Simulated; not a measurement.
Isomers of C3H6O. All species are isolated molecules in the gas phase. One relaxed conformer stands for each flexible species; it need not be the lowest. Strings in code marks are SMILES.

Quantity: electronic energy of isomers of C3H6O relative to `CC(C)=O`, in eV.

A: `C=COC` (C–C–O–C torsion 0°)
B: `CCC=O` (C–C–C–O torsion 124°)
C: `C/C=C/O` (C–C–O–H torsion 180°)
D: `C[C@@H]1CO1`
E: `C/C=C\O` (C–C–O–H torsion 180°)

Q: Order them by electronic energy of isomers of C3H6O relative to `CC(C)=O` (lowest first) at the level frozen-core CCSD(T)/cc-pVDZ // B3LYP-D3(BJ)/def2-TZVP.

A: B (0.298 eV), E (0.85 eV), C (0.89 eV), A (1.23 eV), D (1.37 eV)
